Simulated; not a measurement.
# Reading a saddle point

A first-order saddle point of CH₆SSi, closed shell, PBE0-D4/def2-TZVP, with one imaginary mode of 359i cm⁻¹:

| atom | x (Å) | y (Å) | z (Å) |
| --- | --- | --- | --- |
| Si1 | -0.7675 | -0.3494 | 0.5331 |
| C2 | 1.0162 | -0.9343 | 0.2893 |
| H3 | -1.5429 | 0.2073 | -0.9751 |
| S4 | -0.6904 | 1.3553 | -1.4091 |
| H5 | -0.6277 | 0.7612 | 1.5458 |
| H6 | 1.1289 | -1.4961 | -0.6407 |
| H7 | 1.2466 | -1.6246 | 1.1094 |
| H8 | 1.7450 | -0.1229 | 0.3124 |
| H9 | -1.5083 | 2.2033 | -0.7651 |

Basis: def2-TZVPP and def2-QZVPP; cores frozen in the correlated methods. Extrapolation: Hartree–Fock as exp(−7.88 √X), correlation as X^−2.97.

Question: Which contacts change along the imaginary mode, and what lies on either side? (A judgement: the text doesn't fix the answer.)

Answer: By the calculation: The step is CH₄Si ([CH3][SiH]) + H₂S → CH₆SSi ([CH3][SiH2][SH]), with the molecules in contact on both sides. Shortening one way: Si1–H3, Si1–S4; lengthening the same way: H3–S4.
```tsv
pair	one side (Å)	saddle (Å)	other side (Å)
Si1–H3	3.05	1.78	1.49
Si1–S4	2.45	2.59	2.14
H3–S4	1.35	1.49	3.00
```

Question: Which side is lower, and how far does the saddle lie above each? (Judge from chemistry; the value comes from the calculation.)

Answer: The calculation gives: The side with Si1–H3, Si1–S4 short is lower by 243.5 kJ/mol; the saddle lies 287.1 kJ/mol above it and 43.6 kJ/mol above the other (CCSD(T) at an estimated basis limit (MP2 extrapolated from triple and quadruple zeta, plus CCSD(T) − MP2 in triple zeta); electronic energies).

T1 diagnostic: at most 0.016. The restricted Hartree–Fock reference is unstable towards an unrestricted one at one or more of these structures.

Losses and insertions of silylenes and their heavier kin drive the gas-phase chemistry of silicon and germanium vapour deposition.

Labels in which every atom is bracketed show which atoms are joined, not bond orders.

For scale, one of the runs: CCSD(T)/def2-TZVPP, 199 basis functions, launched by `dft run in.yaml --threads 2 --pin off --events-out ev --progress --plain --max-ram 4352MiB`. Time: 37 s of wall clock on 2 CPU threads of an Arm Neoverse V2; the host was shared. Peak host memory: 2.2 GiB.
